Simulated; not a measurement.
# One shape, several levels: doublet AlClH2O−

Aim: a comparison of 6 runs (UBHLYP/STO-3G, UHSE06/STO-3G, UBCCD(T)/STO-3G, UCCSDT(Q)/STO-3G, UCCSDT/STO-3G, UCCSD/STO-3G) of doublet AlClH2O−. 

The calculation is run with an electronic-structure code.

## (1) The system as given

AlClH2O−: 5 atoms, total charge -1, spin state doublet. As SMILES of the parent species, `[OH][AlH][Cl]`. The shape is that of a PBE0-D4/def2-TZVP optimisation. That shape belongs to the parent species and isn't relaxed for this state.

Bond lengths: O1–Al2 1.684 Å, Al2–Cl3 2.096 Å, O1–H4 0.956 Å, Al2–H5 1.563 Å. Angles: O1–Al2–Cl3 119.8°, O1–Al2–H5 119.3°, Cl3–Al2–H5 120.9°, Al2–O1–H4 124.3°.

## (2) A single-point energy at UBHLYP/STO-3G (run 1)

Contents of in.yaml:

```yaml
basis:
  gaussian:
    orbitals: STO-3G
crystal:
  periodic: [false, false, false]
  atoms:
    - {symbol: O, position_ang: [-1.110100, 0.370900, -0.514400]}
    - {symbol: Al, position_ang: [0.431000, 0.184900, 0.137500]}
    - {symbol: Cl, position_ang: [1.114900, -1.725400, 0.662800]}
    - {symbol: H, position_ang: [-1.719500, -0.349100, -0.669500]}
    - {symbol: H, position_ang: [1.333500, 1.445000, 0.342200]}
accuracy: high
hamiltonian:
  xc: {name: BHLYP}
total_charge: -1
magnetization:
  spin_polarized: true
  initial_magnetization: 1
```

Launch:

```sh
$ dft run in.yaml --threads 1 --pin off --max-ram 2610MiB --events-out events.jsonl --progress --plain --runs-dir runs
```

The log of the run:

```text
Warning: RAYON_NUM_THREADS=1 ignored (pool sized by the plan → 1); use --threads N
Functional definition: BHLYP
  name "BHLYP"
  parameter a = 0.5
  exchange = (1 - a)*b88_x + a*exact_x
  correlation = lyp_c
456 factors; integrals over basis functions are off by at most 1.7e-8 eV
mean field evaluation 1: about -20948.0279 eV, gradient 1.1e1 eV
mean field evaluation 2: about -20948.9973 eV, gradient 5.0e0 eV
mean field evaluation 4: about -20949.1626 eV, gradient 2.4e-1 eV
mean field evaluation 8: about -20949.2089 eV, gradient 4.7e-3 eV
mean field evaluation 16: about -20949.7051 eV, gradient 4.4e0 eV
mean field -20950.00681395 eV, -769.8985499878 hartree, gradient 5.1e-8 eV, S^2 0.756141; 2 other end points of the search recorded, 0 dependent functions left out
reference -20950.00683339 eV, -769.8985507024 hartree; 21, 20 occupied and 4, 5 virtual orbitals, 456 factors
Total energy: -20950.00683339 eV, -769.8985507024 hartree
```

Run time: 1.1 s. Hardware: 1 thread of AMD EPYC 9R45 (Zen 5), shared host; peak memory 0.17 GiB.

## (3) A single-point energy at UHSE06/STO-3G (run 2)

Contents of molecule.yaml:

```yaml
crystal:
  periodic: [false, false, false]
  atoms:
    - {symbol: O, position_ang: [-1.110100, 0.370900, -0.514400]}
    - {symbol: Al, position_ang: [0.431000, 0.184900, 0.137500]}
    - {symbol: Cl, position_ang: [1.114900, -1.725400, 0.662800]}
    - {symbol: H, position_ang: [-1.719500, -0.349100, -0.669500]}
    - {symbol: H, position_ang: [1.333500, 1.445000, 0.342200]}
basis:
  gaussian: {orbitals: STO-3G}
total_charge: -1
magnetization: {spin_polarized: true, initial_magnetization: 1}
hamiltonian: {xc: hse06}
accuracy: high
```

Launch:

```sh
$ dft run molecule.yaml --threads 1 --pin off --max-ram 2610MiB --events-out events.jsonl --progress --plain --runs-dir runs
```

The log of the run:

```text
Warning: RAYON_NUM_THREADS=1 ignored (pool sized by the plan → 1); use --threads N
Functional definition: HSE06
  name "HSE06"
  parameter a = 0.25
  parameter omega = 0.11/bohr
  exchange = pbe_x - a*pbe_x_sr(omega) + a*exact_x_sr(omega)
  correlation = pbe_c
456 factors; integrals over basis functions are off by at most 1.7e-8 eV
64 factors; integrals over basis functions are off by at most 1.2e-9 eV
mean field evaluation 1: about -20939.1565 eV, gradient 1.1e1 eV
mean field evaluation 2: about -20939.8713 eV, gradient 1.2e1 eV
mean field evaluation 4: about -20941.1302 eV, gradient 8.3e-1 eV
mean field evaluation 8: about -20941.1284 eV, gradient 1.8e-2 eV
mean field evaluation 16: about -20941.1284 eV, gradient 2.7e-7 eV
mean field -20941.12842091 eV, -769.5722750618 hartree, gradient 2.8e-8 eV, S^2 0.755679; 0 other end points of the search recorded, 0 dependent functions left out
reference -20941.12842285 eV, -769.5722751330 hartree; 21, 20 occupied and 4, 5 virtual orbitals, 456 factors
Total energy: -20941.12842285 eV, -769.5722751330 hartree
```

Run time: 1 s. Hardware: 1 thread of AMD EPYC 9R45 (Zen 5), shared host; peak memory 0.17 GiB.

Run 3 isn't shown in full; the table further down has it.

## (4) The energy at UCCSDT(Q)/STO-3G (run 4)

Contents of run.yaml:

```yaml
crystal:
  periodic: [false, false, false]
  atoms:
    - {symbol: O, position_ang: [-1.110100, 0.370900, -0.514400]}
    - {symbol: Al, position_ang: [0.431000, 0.184900, 0.137500]}
    - {symbol: Cl, position_ang: [1.114900, -1.725400, 0.662800]}
    - {symbol: H, position_ang: [-1.719500, -0.349100, -0.669500]}
    - {symbol: H, position_ang: [1.333500, 1.445000, 0.342200]}
basis:
  gaussian:
    orbitals: STO-3G
scf:
  omitted_lower_state_checks: [cluster_reference, increment]
magnetization:
  spin_polarized: true
  initial_magnetization: 1
accuracy: high
total_charge: -1
correlation:
  method: ccsdt_q
  frozen_orbitals: {Al: 5, Cl: 5, H: 0, O: 1}
```

Launch:

```sh
$ dft run run.yaml --threads 1 --pin off --max-ram 2610MiB --events-out events.jsonl --progress --plain --runs-dir runs
```

The log of the run:

```text
Warning: RAYON_NUM_THREADS=1 ignored (pool sized by the plan → 1); use --threads N
Functional definition: HF
  name "HF"
  exchange = exact_x
  correlation = 0
these checks for a lower state are left out or cut short: cluster_reference, increment
456 factors; integrals over basis functions are off by at most 1.7e-8 eV
mean field evaluation 1: about -20907.5502 eV, gradient 1.2e1 eV
mean field evaluation 2: about -20907.6430 eV, gradient 1.2e1 eV
mean field evaluation 4: about -20908.7982 eV, gradient 9.7e-1 eV
mean field evaluation 8: about -20908.8145 eV, gradient 1.5e-2 eV
mean field evaluation 16: about -20909.6370 eV, gradient 5.0e0 eV
mean field evaluation 32: about -20910.0107 eV, gradient 5.2e-1 eV
mean field -20910.01043366 eV, -768.4287101230 hartree, gradient 2.3e-8 eV, S^2 0.769970; 3 other end points of the search recorded, 0 dependent functions left out
11 core orbitals not correlated: weight in the atoms' cores, before any rotation towards them, 0.999 or more for the frozen orbitals, at most 0.000 for the correlated occupied ones
reference -20910.01043366 eV, -768.4287101230 hartree; 10, 9 occupied and 4, 5 virtual orbitals, 456 factors
second order -1.39824608 eV of doubles, -0.00000000 eV of singles
cycle   1  -1.71777037 eV  change   -3.2e-1 eV  update   5.7e-2
cycle   2  -1.91431889 eV  change   -2.0e-1 eV  update   2.5e-2
cycle   3  -1.96435414 eV  change   -5.0e-2 eV  update   1.3e-2
cycle   4  -1.97263093 eV  change   -8.3e-3 eV  update   5.6e-3
cycle   5  -1.97335353 eV  change   -7.2e-4 eV  update   2.4e-3
cycle   6  -1.97377278 eV  change   -4.2e-4 eV  update   9.0e-4
cycle   7  -1.97393221 eV  change   -1.6e-4 eV  update   4.0e-4
cycle   8  -1.97397885 eV  change   -4.7e-5 eV  update   1.6e-4
cycle   9  -1.97400802 eV  change   -2.9e-5 eV  update   5.9e-5
cycle  10  -1.97400609 eV  change    1.9e-6 eV  update   2.8e-5
cycle  11  -1.97399784 eV  change    8.3e-6 eV  update   1.5e-5
cycle  12  -1.97399978 eV  change   -1.9e-6 eV  update   5.9e-6
cycle  13  -1.97399959 eV  change    1.9e-7 eV  update   3.0e-6
cycle  14  -1.97400121 eV  change   -1.6e-6 eV  update   1.4e-6
cycle  15  -1.97400247 eV  change   -1.3e-6 eV  update   7.6e-7
cycle  16  -1.97400283 eV  change   -3.6e-7 eV  update   4.4e-7
cycle  17  -1.97400296 eV  change   -1.2e-7 eV  update   3.1e-7
cycle  18  -1.97400289 eV  change    6.6e-8 eV  update   2.4e-7
cycle  19  -1.97400286 eV  change    3.5e-8 eV  update   1.7e-7
cycle  20  -1.97400294 eV  change   -7.9e-8 eV  update   1.0e-7
cycle  21  -1.97400292 eV  change    1.7e-8 eV  update   5.5e-8
cycle  22  -1.97400292 eV  change    2.5e-9 eV  update   3.0e-8
cycle  23  -1.97400290 eV  change    1.5e-8 eV  update   1.6e-8
cycle  24  -1.97400262 eV  change    2.9e-7 eV  update   6.3e-8
cycle  25  -1.97400257 eV  change    5.0e-8 eV  update   2.3e-8
cycle  26  -1.97400255 eV  change    1.7e-8 eV  update   8.6e-9
cycle  27  -1.97400255 eV  change   -2.2e-9 eV  update   3.8e-9
cycle  28  -1.97400255 eV  change   -1.9e-9 eV  update   1.8e-9
cycle  29  -1.97400255 eV  change  -4.6e-10 eV  update  8.2e-10
perturbative correction 0.00064686 eV, 0.0000237715 hartree
Total energy: -20911.98378936 eV, -768.5012296073 hartree
Checks for a lower state left out: cluster_reference, increment
```

Wall time 0.98 s (1 thread of AMD EPYC 9R45 (Zen 5), shared host).

Run 5 isn't shown in full; the table further down has it.

## (5) The energy at UCCSD/STO-3G (run 6)

Contents of job.yaml:

```yaml
crystal:
  periodic: [false, false, false]
  atoms:
    - {symbol: O, position_ang: [-1.110100, 0.370900, -0.514400]}
    - {symbol: Al, position_ang: [0.431000, 0.184900, 0.137500]}
    - {symbol: Cl, position_ang: [1.114900, -1.725400, 0.662800]}
    - {symbol: H, position_ang: [-1.719500, -0.349100, -0.669500]}
    - {symbol: H, position_ang: [1.333500, 1.445000, 0.342200]}
basis:
  gaussian: {orbitals: STO-3G}
total_charge: -1
accuracy: high
magnetization: {spin_polarized: true, initial_magnetization: 1}
correlation: {method: ccsd, frozen_orbitals: {Al: 5, Cl: 5, H: 0, O: 1}}
scf: {omitted_lower_state_checks: [cluster_reference, increment]}
```

Launch:

```sh
$ dft run job.yaml --threads 1 --pin off --max-ram 2610MiB --events-out events.jsonl --progress --plain --runs-dir runs
```

The log of the run:

```text
Warning: RAYON_NUM_THREADS=1 ignored (pool sized by the plan → 1); use --threads N
Functional definition: HF
  name "HF"
  exchange = exact_x
  correlation = 0
these checks for a lower state are left out or cut short: cluster_reference, increment
456 factors; integrals over basis functions are off by at most 1.7e-8 eV
mean field evaluation 1: about -20907.5502 eV, gradient 1.2e1 eV
mean field evaluation 2: about -20907.6430 eV, gradient 1.2e1 eV
mean field evaluation 4: about -20908.7982 eV, gradient 9.7e-1 eV
mean field evaluation 8: about -20908.8145 eV, gradient 1.5e-2 eV
mean field evaluation 16: about -20909.6370 eV, gradient 5.0e0 eV
mean field evaluation 32: about -20910.0107 eV, gradient 5.2e-1 eV
mean field -20910.01043366 eV, -768.4287101230 hartree, gradient 2.3e-8 eV, S^2 0.769970; 3 other end points of the search recorded, 0 dependent functions left out
11 core orbitals not correlated: weight in the atoms' cores, before any rotation towards them, 0.999 or more for the frozen orbitals, at most 0.000 for the correlated occupied ones
reference -20910.01043366 eV, -768.4287101230 hartree; 10, 9 occupied and 4, 5 virtual orbitals, 456 factors
second order -1.39824608 eV of doubles, -0.00000000 eV of singles
cycle   1  -1.71777034 eV  change   -3.2e-1 eV  update   5.5e-2
cycle   2  -1.90530498 eV  change   -1.9e-1 eV  update   2.4e-2
cycle   3  -1.93329225 eV  change   -2.8e-2 eV  update   8.9e-3
cycle   4  -1.93641506 eV  change   -3.1e-3 eV  update   4.1e-3
cycle   5  -1.93750194 eV  change   -1.1e-3 eV  update   1.1e-3
cycle   6  -1.93793714 eV  change   -4.4e-4 eV  update   4.2e-4
cycle   7  -1.93792729 eV  change    9.8e-6 eV  update   1.6e-4
cycle   8  -1.93795777 eV  change   -3.0e-5 eV  update   4.3e-5
cycle   9  -1.93797434 eV  change   -1.7e-5 eV  update   1.6e-5
cycle  10  -1.93796872 eV  change    5.6e-6 eV  update   5.4e-6
cycle  11  -1.93796743 eV  change    1.3e-6 eV  update   2.2e-6
cycle  12  -1.93796691 eV  change    5.2e-7 eV  update   9.4e-7
cycle  13  -1.93796750 eV  change   -5.9e-7 eV  update   5.3e-7
cycle  14  -1.93796754 eV  change   -4.6e-8 eV  update   3.9e-7
cycle  15  -1.93796736 eV  change    1.8e-7 eV  update   2.9e-7
cycle  16  -1.93796729 eV  change    7.8e-8 eV  update   1.6e-7
cycle  17  -1.93796731 eV  change   -2.5e-8 eV  update   6.4e-8
cycle  18  -1.93796735 eV  change   -3.9e-8 eV  update   3.2e-8
cycle  19  -1.93796735 eV  change   9.8e-11 eV  update   1.6e-8
cycle  20  -1.93796714 eV  change    2.1e-7 eV  update   5.4e-8
cycle  21  -1.93796711 eV  change    3.4e-8 eV  update   1.8e-8
cycle  22  -1.93796710 eV  change    3.8e-9 eV  update   7.7e-9
cycle  23  -1.93796711 eV  change   -6.8e-9 eV  update   3.5e-9
cycle  24  -1.93796711 eV  change   -4.0e-9 eV  update   1.5e-9
cycle  25  -1.93796711 eV  change  -9.5e-10 eV  update  5.2e-10
Total energy: -20911.94840078 eV, -768.4999291009 hartree
Checks for a lower state left out: cluster_reference, increment
```

Wall time 0.2 s (1 thread of AMD EPYC 9R45 (Zen 5), shared host).

## (6) All runs side by side

| run | level | frozen core orbitals | energy (Eh) | ⟨S²⟩ | wall time |
| --- | --- | --- | --- | --- | --- |
| 1 | UBHLYP/STO-3G | – | -769.898551 | 0.756 | 1.1 s |
| 2 | UHSE06/STO-3G | – | -769.572275 | 0.756 | 1 s |
| 3 | UBCCD(T)/STO-3G | 11 | -768.500968 | 0.770 | 0.24 s |
| 4 | UCCSDT(Q)/STO-3G | 11 | -768.501230 | 0.770 | 0.98 s |
| 5 | UCCSDT/STO-3G | 11 | -768.501253 | 0.770 | 0.7 s |
| 6 | UCCSD/STO-3G | 11 | -768.499929 | 0.770 | 0.2 s |

## (7) Outcome

```
                                           quantity          value
                                run 6: total energy  -768.49993 Eh
run 6: correlation energy (11 core orbitals frozen)      -71.2 mEh
                                        run 6: ⟨S²⟩          0.770
                               run 6: T1 diagnostic          0.010
```

What this shows: Totals of different functionals can't be ranked against each other. All runs together took 4.2 s, the longest 1.1 s.
